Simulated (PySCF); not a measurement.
# QCISD(T)/STO-6G run of NaCl (SMILES [Na][Cl])

What is the energy change on altering one bond length of NaCl at QCISD(T)/STO-6G? Input form: a Python script.

Program for the calculation: PySCF 2.14.0.

9 further runs of the same task are left out: 1 that didn't finish, 8 set aside as unsound or not needed.

### 1 The system as given

NaCl has 2 atoms, charge 0, and is taken as a singlet. SMILES: `[Na][Cl]`. Geometry: relaxed at PBE0-D4/def2-TZVP.

Bond lengths: Na1–Cl2 2.358 Å.

### 2 A single-point energy at QCISD(T)/STO-6G

calc.py

```python
from pyscf import gto, cc

mol = gto.M(
    atom='Na -0.989600 0.304100 -0.517000; Cl 1.019100 -0.364200 0.521000',
    verbose=3,
    basis='sto-6g',
    max_memory=1860,
)

mf = mol.RHF()
mf.conv_tol = 1e-10
mf.kernel()
if not mf.converged:
    mf = mf.newton().run(mf.mo_coeff, mf.mo_occ)

mycc = cc.QCISD(mf, frozen=6)
mycc.kernel()
e_t = mycc.qcisd_t()
energy = mycc.e_tot + e_t
print('E = %.10f Eh' % energy)
```

Run with:

```sh
$ OMP_NUM_THREADS=1 python calc.py
```

What it wrote:

```text
converged SCF energy = -619.308073381018
E(QCISD) = -619.351450612864  E_corr = -0.04337723184574075
QCISD(T) correction = -0.00157207069199606
E = -619.3530226836 Eh
```

Run time: 0.95 s. Hardware: 1 thread of Arm Neoverse V1, shared host; peak memory 0.12 GiB.

### 3 The distorted shape at the same level

calc.py

```python
from pyscf import gto, cc

mol = gto.Mole()
mol.atom = '''
Na  -4.605280   1.507047  -2.385411
Cl   1.019100  -0.364200   0.521000
'''
mol.basis = 'sto-6g'
mol.verbose = 3
mol.spin = 0
mol.max_memory = 1860
mol.build()

mf = mol.RHF()
mf.conv_tol = 1e-10
mf.kernel()
if not mf.converged:
    mf = mf.newton().run(mf.mo_coeff, mf.mo_occ)

mycc = cc.QCISD(mf, frozen=6)
mycc.kernel()
e_t = mycc.qcisd_t()
e_tot = mycc.e_tot + e_t
print('E = %.10f Eh' % e_tot)
```

Run with:

```sh
$ OMP_NUM_THREADS=1 python calc.py
```

What it wrote:

```text
converged SCF energy = -619.130172249718
E(QCISD) = -619.1697626924592  E_corr = -0.03959044274071378
QCISD(T) correction = -0.00139392249379781
E = -619.1711566150 Eh
```

It took 0.86 s on 1 thread of Arm Neoverse V1, shared host; peak memory 0.12 GiB.

### 4 What came out

Level: QCISD(T)/STO-6G, 6 core orbitals frozen.

| quantity | value |
| --- | --- |
| first shape: total energy | -619.35302 Eh |
| first shape: dipole moment (Hartree–Fock density) | 9.87 D |
| first shape: HOMO energy (Hartree–Fock orbitals) | -5.50 eV |
| first shape: LUMO energy (Hartree–Fock orbitals) | 10.67 eV |
| first shape: HOMO–LUMO gap (Hartree–Fock orbitals) | 16.17 eV |
| first shape: correlation energy (6 core orbitals frozen) | -44.9 mEh |
| first shape: (T) correction | -1.57 mEh |
| first shape: T1 diagnostic | 0.005 |
| distorted shape: total energy | -619.17116 Eh |
| distorted shape: dipole moment (Hartree–Fock density) | 31.71 D |
| distorted shape: HOMO energy (Hartree–Fock orbitals) | -0.56 eV |
| distorted shape: LUMO energy (Hartree–Fock orbitals) | 5.78 eV |
| distorted shape: HOMO–LUMO gap (Hartree–Fock orbitals) | 6.34 eV |
| distorted shape: correlation energy (6 core orbitals frozen) | -41.0 mEh |
| distorted shape: (T) correction | -1.39 mEh |
| distorted shape: T1 diagnostic | 0.004 |
| energy change with the Na1–Cl2 bond stretched from 2.358 to 6.602 Å | 4.949 eV |

In words: With the Na1–Cl2 bond stretched from 2.358 to 6.602 Å the energy rises by 4.95 eV (114 kcal/mol). The first shape isn't relaxed at this level, so the change isn't measured from a minimum. The minimal basis adds a large error of its own. The triples (first shape) make up 3.5 % of the correlation energy. The triples (distorted shape) make up 3.4 % of the correlation energy.
